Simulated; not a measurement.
in.yaml

```yaml
crystal:
  periodic: [false, false, false]
  atoms:
    - {symbol: Cu, position_ang: [0.000000, 0.015109, 0.382355]}
    - {symbol: O, position_ang: [0.000000, -0.105079, -1.398874]}
    - {symbol: H, position_ang: [0.000000, 0.715425, -1.900920]}
basis:
  gaussian: {orbitals: def2-SVP}
magnetization: {spin_polarized: true, initial_magnetization: 2}
hamiltonian: {xc: hf}
output: {orbitals: {seedname: orbitals}}
```

```sh
$ dft run in.yaml --threads 1 --pin off --events-out ev --progress --plain --max-ram 2393MiB
```

Log:

```
528 factors; integrals over basis functions are off by at most 7.3e-4 eV
mean field evaluation 1: about -46636.1678 eV, gradient 3.1e1 eV
mean field evaluation 2: about -46636.2889 eV, gradient 3.2e1 eV
mean field evaluation 4: about -46639.8023 eV, gradient 2.9e0 eV
mean field evaluation 8: about -46639.9278 eV, gradient 3.1e-1 eV
mean field evaluation 16: about -46639.3108 eV, gradient 8.4e0 eV
mean field evaluation 32: about -46635.3948 eV, gradient 2.2e0 eV
mean field evaluation 64: about -46641.8641 eV, gradient 4.4e-1 eV
mean field evaluation 96: about -46641.7975 eV, gradient 6.3e-1 eV
mean field evaluation 128: about -46641.6682 eV, gradient 8.1e-1 eV
mean field evaluation 160: about -46641.2319 eV, gradient 8.2e-1 eV
mean field evaluation 192: about -46641.6641 eV, gradient 2.4e0 eV
mean field evaluation 224: about -46639.7366 eV, gradient 6.2e-1 eV
mean field -46642.00769538 eV, -1714.0621677168 hartree, gradient 3.5e-6 eV, S^2 2.003127; 6 other end points of the search recorded, 0 dependent functions left out
reference -46642.00769538 eV, -1714.0621677168 hartree; 20, 18 occupied and 30, 32 virtual orbitals, 528 factors
Total energy: -46642.00769538 eV, -1714.0621677168 hartree
```

Ran on 1 thread of Arm Neoverse V1, shared host: 2.6 s wall, 0.21 GiB peak host memory.
